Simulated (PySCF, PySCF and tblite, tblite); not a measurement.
**C₃H₇NS: a path driven as rotation about a bond, and NMR exchange**

Aim: the barrier and rate of rotation about a bond in C₃H₇NS (`C/N=C/CS`), and what it does to NMR lines.

Computed with tblite 0.8.0 (tight binding) and PySCF 2.14.0 (DFT, with response routines of our own); each step states its level. Atoms count from 0 throughout.

### Step 1. The molecule as given

12 atoms, charge 0, multiplicity 1; geometry from: force field or distance geometry start.

Bonds of the start (Å): C0–H5 1.09, C0–H6 1.09, C0–H7 1.10, C0–N1 1.47, C2–C3 1.51, C2–H8 1.10, C3–H10 1.10, C3–H9 1.08, C3–S4 1.81, N1–C2 1.29, S4–H11 1.34.

### Step 2. GFN2-xTB relaxation, start minimum

The job: settings as JSON, then the geometry in Å.

```
{"job": {"xc": "GFN2-xTB", "basis": "xTB", "kind": "relax"}, "charge": 0, "multiplicity": 1}
C      2.046600     0.219400    -0.012100
N      0.715700    -0.120100    -0.549300
C     -0.156800    -0.289300     0.386600
C     -1.587400    -0.625300     0.028300
S     -2.630500     0.812600     0.358500
H      2.396500    -0.537000     0.687700
H      2.752300     0.281300    -0.842700
H      2.026500     1.204600     0.486200
H      0.073100    -0.164300     1.458000
H     -1.669800    -0.922900    -1.010200
H     -1.914500    -1.464600     0.667700
H     -2.050500     1.604900    -0.560100
```

On the command line:

```sh
OMP_NUM_THREADS=1 python ens_run.py task.json out
```

This one command runs the whole study; its stages follow in the order run.

Standard output:

```text
step      E/eV     max force
  0    -438.60116    2.649
  1    -438.67773    1.865
  2    -438.71045    0.375
  3    -438.71728    0.205
  4    -438.72225    0.258
  5    -438.72705    0.279
  6    -438.73211    0.189
  7    -438.73452    0.139
  8    -438.73655    0.127
  9    -438.73907    0.199
 10    -438.74221    0.218
 11    -438.74507    0.157
 12    -438.74692    0.095
 13    -438.74805    0.101
 14    -438.74920    0.124
 15    -438.75031    0.101
 16    -438.75096    0.060
 17    -438.75132    0.060
 18    -438.75166    0.062
 19    -438.75212    0.066
 20    -438.75259    0.054
 21    -438.75290    0.043
 22    -438.75306    0.034
 23    -438.75318    0.037
 24    -438.75330    0.030
 25    -438.75336    0.017
 26    -438.75339    0.015
 27    -438.75342    0.022
 28    -438.75346    0.026
 29    -438.75354    0.028
 30    -438.75362    0.026
 31    -438.75370    0.026
 32    -438.75378    0.029
 33    -438.75390    0.039
 34    -438.75410    0.049
 35    -438.75442    0.056
 36    -438.75484    0.072
 37    -438.75536    0.096
 38    -438.75620    0.125
 39    -438.75752    0.154
 40    -438.75983    0.197
 41    -438.76311    0.238
 42    -438.72587    0.862
 43    -438.76857    0.222
 44    -438.77122    0.189
 45    -438.76266    0.688
 46    -438.77748    0.095
 47    -438.78053    0.117
 48    -438.76144    0.801
 49    -438.78510    0.116
 50    -438.78781    0.114
 51    -438.78369    0.576
 52    -438.79481    0.113
 53    -438.79752    0.113
 54    -438.80243    0.258
 55    -438.80509    0.102
 56    -438.80704    0.095
 57    -438.80853    0.112
 58    -438.81014    0.107
 59    -438.81161    0.116
 60    -438.81343    0.118
 61    -438.81499    0.123
 62    -438.81647    0.110
 63    -438.81770    0.089
 64    -438.81908    0.083
 65    -438.82033    0.089
 66    -438.82102    0.082
 67    -438.82139    0.054
 68    -438.82160    0.045
 69    -438.82183    0.033
 70    -438.82204    0.040
 71    -438.82220    0.033
 72    -438.82230    0.026
 73    -438.82240    0.030
 74    -438.82255    0.038
 75    -438.82276    0.049
 76    -438.82303    0.050
 77    -438.82336    0.048
 78    -438.82379    0.061
 79    -438.82442    0.067
 80    -438.82527    0.070
 81    -438.82623    0.081
 82    -438.82694    0.079
 83    -438.82738    0.050
 84    -438.82760    0.035
 85    -438.82772    0.038
 86    -438.82782    0.036
 87    -438.82794    0.035
 88    -438.82809    0.028
 89    -438.82824    0.025
 90    -438.82840    0.032
 91    -438.82857    0.042
 92    -438.82876    0.041
 93    -438.82897    0.030
 94    -438.82914    0.033
 95    -438.82928    0.036
 96    -438.82938    0.034
 97    -438.82947    0.029
 98    -438.82959    0.030
 99    -438.82973    0.031
100    -438.82985    0.030
101    -438.82993    0.023
102    -438.83001    0.022
103    -438.83009    0.022
104    -438.83015    0.022
105    -438.83022    0.021
106    -438.83029    0.022
107    -438.83041    0.023
108    -438.83056    0.023
109    -438.83071    0.023
110    -438.83079    0.023
111    -438.83084    0.017
112    -438.83088    0.015
113    -438.83090    0.013
114    -438.83091    0.007
115    -438.83092    0.004
116    -438.83092    0.002
```

Gain 0.230 eV; displacement 0.47 Å root mean square.

### Step 3. Relaxed scan, rotation

The job: settings as JSON, then the geometry in Å.

```
{"job": {"xc": "GFN2-xTB", "basis": "xTB", "coordinate": [["t", [3, 2, 1, 0], 0.5], ["t", [8, 2, 1, 0], 0.5]], "kind": "drive"}, "charge": 0, "multiplicity": 1}
C      2.050658     0.270128    -0.022846
N      0.723557    -0.027338    -0.454044
C     -0.161240    -0.360230     0.370459
C     -1.546470    -0.637678    -0.083864
S     -2.669439     0.665450     0.556495
H      2.190006     0.188261     1.063704
H      2.733170    -0.411907    -0.531137
H      2.293187     1.282660    -0.347975
H      0.008415    -0.425138     1.455438
H     -1.612334    -0.655262    -1.170121
H     -1.928173    -1.565942     0.340151
H     -2.080139     1.676312    -0.077700
```

Standard output:

```text
point  coordinate     E/eV
  0    103.700     -438.76740
  1    117.700     -438.58774
  2    131.900     -438.29803
  3    147.900     -437.95315
  4    164.900     -437.89903
  5    179.900     -437.90111
  6     15.700     -437.89796
  7    211.600     -437.93381
  8    227.800     -438.26175
  9    242.000     -438.52924
 10    255.900     -438.68811
 11    269.900     -438.73467
```

The highest point is number 6, 20.0 kcal/mol above the first.

### Step 4. Nudged elastic band, leg 1

Changed since step 3:

```diff
@@ -1,2 +1,2 @@
-{"job": {"xc": "GFN2-xTB", "basis": "xTB", "coordinate": [["t", [3, 2, 1, 0], 0.5], ["t", [8, 2, 1, 0], 0.5]], "kind": "drive"}, "charge": 0, "multiplicity": 1}
+{"job": {"xc": "GFN2-xTB", "basis": "xTB", "kind": "neb"}, "charge": 0, "multiplicity": 1}
 C      2.050658     0.270128    -0.022846
```

Standard output:

```text
image   E - E0 / eV
  0       0.0000
  1       0.0753
  2       0.7597
  3      17.1269
  4       0.3117
  5       0.2878
  6       0.0928
```

The run did not converge, so its numbers are no properties of the molecule.

### Step 5. Saddle search, leg 1

The job: settings as JSON, then the geometry in Å.

```
{"job": {"xc": "GFN2-xTB", "basis": "xTB", "kind": "saddle"}, "charge": 0, "multiplicity": 1}
C      2.113710     0.212700    -0.203186
N      0.816735     0.024779     0.242723
C     -0.293767    -0.255014     0.682976
C     -1.468132    -0.627775    -0.191088
S     -2.832243     0.564590     0.055360
H      2.858851     0.148992     0.606887
H      2.369310    -0.510464    -0.988317
H      2.174692     1.210494    -0.643935
H     -0.554569    -0.181939     1.754067
H     -1.199607    -0.650980    -1.247372
H     -1.881732    -1.589698     0.113293
H     -2.103247     1.654314    -0.181407
```

Standard output:

```text
step      E/eV     max force
  0    -437.89903   0.2756
  1    -437.90088   0.1440
  2    -437.90149   0.0393
  3    -437.90098   0.1393
  4    -437.90186   0.0158
  5    -437.90203   0.0733
  6    -437.90204   0.0075
  7    -437.90222   0.0274
  8    -437.90213   0.0044
  9    -437.90224   0.0081
 10    -437.90233   0.0086
 11    -437.90241   0.0055
 12    -437.90249   0.0134
 13    -437.90252   0.0134
 14    -437.90254   0.0022
lowest wavenumbers (cm-1): -430.6 44.4 73.7 199.0 224.3 270.8
```

Point group C1; 1 imaginary mode, 431i cm⁻¹, carried by N1, C0. Steps downhill from it reached both ends.

At the saddle the angle C0–N1–C2 (179°) is nearly straight.

### Step 6. DFT refinement, start: PBE0-D3(BJ)/def2-SVP

The job: settings as JSON, then the geometry in Å.

```
{"job": {"xc": "PBE0", "basis": "def2-SVP", "kind": "refine"}, "charge": 0, "multiplicity": 1}
C      2.050658     0.270128    -0.022846
N      0.723557    -0.027338    -0.454044
C     -0.161240    -0.360230     0.370459
C     -1.546470    -0.637678    -0.083864
S     -2.669439     0.665450     0.556495
H      2.190006     0.188261     1.063704
H      2.733170    -0.411907    -0.531137
H      2.293187     1.282660    -0.347975
H      0.008415    -0.425138     1.455438
H     -1.612334    -0.655262    -1.170121
H     -1.928173    -1.565942     0.340151
H     -2.080139     1.676312    -0.077700
```

Standard output:

```text
step      E/eV     max force
  0    -15533.81106   0.7429
  1    -15533.85303   0.1298
  2    -15533.85353   0.0354
  3    -15533.85362   0.0224
  4    -15533.85363   0.0042
```

Run time: 29 s. Hardware: 1 thread of Arm Neoverse V1, shared host; peak memory 0.54 GiB.

The energy fell by 0.043 eV, and the atoms moved 0.05 Å (root mean square).

DFT refinement, saddle of leg 1: PBE0-D3(BJ)/def2-SVP:

The job: settings as JSON, then the geometry in Å.

```
{"job": {"xc": "PBE0", "basis": "def2-SVP", "kind": "refine"}, "charge": 0, "multiplicity": 1}
C      2.101772     0.221020    -0.212613
N      0.829371    -0.021868     0.274747
C     -0.291288    -0.257056     0.713289
C     -1.467734    -0.644517    -0.153778
S     -2.804551     0.592038     0.011073
H      2.878518    -0.010874     0.530551
H      2.306699    -0.336694    -1.138884
H      2.166103     1.286888    -0.442180
H     -0.550737    -0.161545     1.782087
H     -1.189297    -0.729636    -1.204015
H     -1.910603    -1.578244     0.193438
H     -2.068253     1.640487    -0.353714
```

Standard output:

```text
step      E/eV     max force
  0    -15532.67787   0.6873
  1    -15532.72068   0.1738
  2    -15532.72377   0.0682
  3    -15532.72361   0.1126
  4    -15532.72381   0.0553
  5    -15532.72386   0.0385
  6    -15532.72397   0.0135
```

It took 40 s on 1 thread of Arm Neoverse V1, shared host; peak memory 0.55 GiB.

Gain 0.046 eV; displacement 0.06 Å root mean square.

**DFT refinement, end: PBE0-D3(BJ)/def2-SVP**

The job: settings as JSON, then the geometry in Å.

```
{"job": {"xc": "PBE0", "basis": "def2-SVP", "kind": "refine"}, "charge": 0, "multiplicity": 1}
C      1.807813     0.235304    -0.153080
N      0.957258     0.216327     0.994167
C     -0.240462    -0.149487     1.004936
C     -1.122173    -0.624373    -0.111060
S     -2.670867     0.355575    -0.143111
H      2.597434    -0.498951     0.013719
H      1.326694     0.026935    -1.114496
H      2.278684     1.218657    -0.189680
H     -0.740774    -0.099206     1.968209
H     -0.659168    -0.568503    -1.094881
H     -1.446877    -1.648099     0.079310
H     -2.082748     1.546836    -0.241331
```

Standard output:

```text
step      E/eV     max force
  0    -15533.61943   0.9566
  1    -15533.66727   0.3377
  2    -15533.67223   0.1147
  3    -15533.67181   0.0912
  4    -15533.67259   0.1094
  5    -15533.67282   0.0678
  6    -15533.67311   0.0314
  7    -15533.67326   0.0406
  8    -15533.67303   0.0667
  9    -15533.67341   0.0075
```

It took 57 s on 1 thread of Arm Neoverse V1, shared host; peak memory 0.55 GiB.

Gain 0.054 eV; displacement 0.14 Å root mean square.

### Step 7. Shieldings, start: PBE0/pcSseg-1 in water

The job: settings as JSON, then the geometry in Å.

```
{"job": {"kind": "nmr", "xc": "PBE0", "basis": "pcSseg-1", "solvent": "water", "pop": false}, "charge": 0, "multiplicity": 1}
C      2.061799     0.249775    -0.024269
N      0.739070    -0.035458    -0.500055
C     -0.157158    -0.332565     0.340521
C     -1.561005    -0.610592    -0.082050
S     -2.714698     0.629672     0.594823
H      2.174440     0.179166     1.076294
H      2.779005    -0.441009    -0.496911
H      2.355812     1.263024    -0.343972
H      0.037060    -0.364345     1.434282
H     -1.621950    -0.655347    -1.178076
H     -1.912620    -1.568470     0.333276
H     -2.178556     1.685461    -0.055304
```

Standard output:

```text
coarse grid: 10288 points
cycle   1  E = -571.0183933070  dE =  4.044e-01  |g| = 2.867e-01  |ddm| = 2.985e+00
cycle   2  E = -571.0066167874  dE =  1.178e-02  |g| = 3.896e-01  |ddm| = 6.159e-01
cycle   3  E = -571.0396710256  dE = -3.305e-02  |g| = 7.882e-02  |ddm| = 3.230e-01
cycle   4  E = -571.0409667410  dE = -1.296e-03  |g| = 2.329e-02  |ddm| = 7.057e-02
cycle   5  E = -571.0410839971  dE = -1.173e-04  |g| = 4.363e-03  |ddm| = 2.041e-02
cycle   6  E = -571.0410883129  dE = -4.316e-06  |g| = 1.841e-03  |ddm| = 5.826e-03
final grid: 93968 points
cycle   7  E = -571.0714043610  dE = -1.727e-05  |g| = 8.503e-03  |ddm| = 2.218e-02
cycle   8  E = -571.0713980711  dE =  6.290e-06  |g| = 9.879e-03  |ddm| = 1.614e-02
cycle   9  E = -571.0714225162  dE = -2.445e-05  |g| = 6.434e-04  |ddm| = 8.710e-03
cycle  10  E = -571.0714226028  dE = -8.658e-08  |g| = 1.819e-04  |ddm| = 5.054e-04
cycle  11  E = -571.0714226073  dE = -4.529e-09  |g| = 9.533e-05  |ddm| = 1.672e-04
cycle  12  E = -571.0714226095  dE = -2.164e-09  |g| = 1.401e-05  |ddm| = 7.521e-05
cycle  13  E = -571.0714226095  dE = -4.923e-11  |g| = 2.731e-06  |ddm| = 1.209e-05
converged SCF energy = -571.0714226095

GIAO shielding tensors (ppm)
atom      isotropic    diamagn.    paramagn.     s11        s22        s33       span
  0 C      134.682     246.438    -111.756    107.388    117.737    178.920     71.532
  1 N      -90.802     329.312    -420.113   -413.660   -106.726    247.981    661.641
  2 C       14.784     255.930    -241.146    -87.009     35.924     95.438    182.447
  3 C      149.544     249.094     -99.550    135.259    145.752    167.622     32.363
  4 S      614.070    1054.937    -440.867    487.720    542.998    811.491    323.772
  5 H       28.218      29.281      -1.063     26.029     26.946     31.680      5.651
  6 H       27.595      28.048      -0.454     24.638     25.984     32.161      7.523
  7 H       27.627      28.557      -0.930     24.824     26.075     31.982      7.158
  8 H       23.709      31.796      -8.086     21.553     24.057     25.517      3.964
  9 H       28.056      29.851      -1.795     23.038     26.996     34.134     11.097
 10 H       28.300      28.708      -0.409     23.832     26.354     34.714     10.882
 11 H       29.207      28.742       0.465     21.954     27.050     38.618     16.663
```

It took 8.7 s on 1 thread of Arm Neoverse V1, shared host; peak memory 0.63 GiB.

Key values: HOMO -7.10 eV, LUMO -0.30 eV; dipole 1.76 D.

### Step 8. Shieldings, saddle of leg 1: PBE0/pcSseg-1 in water

The job: settings as JSON, then the geometry in Å.

```
{"job": {"kind": "nmr", "xc": "PBE0", "basis": "pcSseg-1", "solvent": "water", "pop": false}, "charge": 0, "multiplicity": 1}
C      2.125600     0.196889    -0.207424
N      0.850099    -0.024144     0.286771
C     -0.292549    -0.230446     0.708848
C     -1.482756    -0.614416    -0.150339
S     -2.865076     0.553899     0.046612
H      2.930943    -0.068584     0.508807
H      2.345032    -0.315783    -1.168452
H      2.240774     1.277665    -0.402745
H     -0.572937    -0.125034     1.789976
H     -1.184628    -0.713016    -1.204411
H     -1.894664    -1.579268     0.190214
H     -2.199839     1.642238    -0.397859
```

Standard output:

```text
coarse grid: 10288 points
cycle   1  E = -570.9698800422  dE =  4.947e-01  |g| = 3.070e-01  |ddm| = 3.030e+00
cycle   2  E = -570.9516812434  dE =  1.820e-02  |g| = 4.408e-01  |ddm| = 7.098e-01
cycle   3  E = -570.9926543729  dE = -4.097e-02  |g| = 7.710e-02  |ddm| = 4.437e-01
cycle   4  E = -570.9939300892  dE = -1.276e-03  |g| = 2.345e-02  |ddm| = 7.777e-02
cycle   5  E = -570.9940536775  dE = -1.236e-04  |g| = 5.773e-03  |ddm| = 2.362e-02
cycle   6  E = -570.9940618605  dE = -8.183e-06  |g| = 2.010e-03  |ddm| = 7.584e-03
final grid: 93968 points
cycle   7  E = -571.0245101261  dE = -1.669e-05  |g| = 8.291e-03  |ddm| = 2.283e-02
cycle   8  E = -571.0245030373  dE =  7.089e-06  |g| = 9.828e-03  |ddm| = 1.772e-02
cycle   9  E = -571.0245274464  dE = -2.441e-05  |g| = 5.525e-04  |ddm| = 9.446e-03
cycle  10  E = -571.0245275198  dE = -7.348e-08  |g| = 1.026e-04  |ddm| = 5.260e-04
cycle  11  E = -571.0245275219  dE = -2.092e-09  |g| = 5.796e-05  |ddm| = 1.614e-04
cycle  12  E = -571.0245275226  dE = -6.540e-10  |g| = 1.613e-05  |ddm| = 4.945e-05
converged SCF energy = -571.0245275226

GIAO shielding tensors (ppm)
atom      isotropic    diamagn.    paramagn.     s11        s22        s33       span
  0 C      149.798     243.488     -93.690    134.743    142.067    172.583     37.840
  1 N     -144.920     335.658    -480.578   -698.827    -91.495    355.561   1054.387
  2 C       43.840     252.801    -208.962    -22.996     45.724    108.791    131.787
  3 C      146.038     251.932    -105.894    132.343    136.129    169.642     37.299
  4 S      636.872    1055.154    -418.282    523.251    566.438    820.926    297.675
  5 H       26.396      26.598      -0.202     22.108     25.537     31.544      9.436
  6 H       26.399      28.212      -1.813     21.689     26.122     31.387      9.698
  7 H       26.366      27.605      -1.238     23.620     25.325     30.154      6.534
  8 H       22.963      29.838      -6.875     19.749     22.042     27.098      7.349
  9 H       28.808      31.090      -2.282     23.880     28.184     34.361     10.481
 10 H       28.574      29.513      -0.940     24.451     26.762     34.508     10.058
 11 H       29.307      28.924       0.383     21.842     26.862     39.215     17.373
```

It took 8.4 s on 1 thread of Arm Neoverse V1, shared host; peak memory 0.64 GiB.

In short: HOMO -5.60 eV, LUMO -0.11 eV; dipole 2.59 D.

### Step 9. Shieldings, end: PBE0/pcSseg-1 in water

The job: settings as JSON, then the geometry in Å.

```
{"job": {"kind": "nmr", "xc": "PBE0", "basis": "pcSseg-1", "solvent": "water", "pop": false}, "charge": 0, "multiplicity": 1}
C      1.742497     0.277455    -0.153185
N      0.970669     0.168009     1.050286
C     -0.232371    -0.227257     1.064948
C     -1.119488    -0.635408    -0.076914
S     -2.577158     0.454913    -0.199748
H      2.602319    -0.409163    -0.086209
H      1.216676     0.073392    -1.104339
H      2.170544     1.291310    -0.207917
H     -0.733779    -0.256194     2.047454
H     -0.600687    -0.693886    -1.042380
H     -1.546094    -1.629628     0.131539
H     -1.888315     1.597472    -0.410834
```

Standard output:

```text
coarse grid: 10288 points
cycle   1  E = -571.0114520668  dE =  4.040e-01  |g| = 2.911e-01  |ddm| = 2.994e+00
cycle   2  E = -570.9997832003  dE =  1.167e-02  |g| = 3.923e-01  |ddm| = 6.321e-01
cycle   3  E = -571.0329979205  dE = -3.321e-02  |g| = 8.216e-02  |ddm| = 3.379e-01
cycle   4  E = -571.0344175365  dE = -1.420e-03  |g| = 2.346e-02  |ddm| = 7.314e-02
cycle   5  E = -571.0345367371  dE = -1.192e-04  |g| = 4.675e-03  |ddm| = 2.194e-02
cycle   6  E = -571.0345415464  dE = -4.809e-06  |g| = 1.915e-03  |ddm| = 5.755e-03
final grid: 93968 points
cycle   7  E = -571.0655513631  dE = -1.786e-05  |g| = 8.496e-03  |ddm| = 2.210e-02
cycle   8  E = -571.0655449321  dE =  6.431e-06  |g| = 9.920e-03  |ddm| = 1.596e-02
cycle   9  E = -571.0655693633  dE = -2.443e-05  |g| = 5.150e-04  |ddm| = 8.542e-03
cycle  10  E = -571.0655694233  dE = -6.007e-08  |g| = 1.414e-04  |ddm| = 4.860e-04
cycle  11  E = -571.0655694271  dE = -3.817e-09  |g| = 5.052e-05  |ddm| = 1.128e-04
cycle  12  E = -571.0655694276  dE = -4.279e-10  |g| = 2.712e-05  |ddm| = 5.291e-05
converged SCF energy = -571.0655694276

GIAO shielding tensors (ppm)
atom      isotropic    diamagn.    paramagn.     s11        s22        s33       span
  0 C      145.226     248.152    -102.926    120.434    140.180    175.062     54.628
  1 N      -90.010     328.660    -418.669   -424.705   -123.763    278.439    703.144
  2 C       16.066     252.426    -236.361    -91.265     31.860    107.602    198.868
  3 C      162.274     251.667     -89.393    141.664    166.748    178.408     36.744
  4 S      612.136    1055.280    -443.144    482.757    532.779    820.873    338.117
  5 H       27.926      28.640      -0.714     24.954     25.849     32.977      8.023
  6 H       27.624      31.236      -3.611     23.281     29.189     30.404      7.123
  7 H       27.859      29.034      -1.175     25.139     25.956     32.483      7.343
  8 H       23.744      29.706      -5.962     20.851     22.991     27.390      6.539
  9 H       27.128      31.112      -3.983     21.525     26.503     33.356     11.831
 10 H       29.014      29.320      -0.306     24.028     26.472     36.542     12.513
 11 H       29.198      28.953       0.244     21.624     27.223     38.745     17.121
```

It took 9 s on 1 thread of Arm Neoverse V1, shared host; peak memory 0.69 GiB.

Key values: HOMO -6.88 eV, LUMO -0.28 eV; dipole 2.33 D.

(Continued in part 2 of 2.)
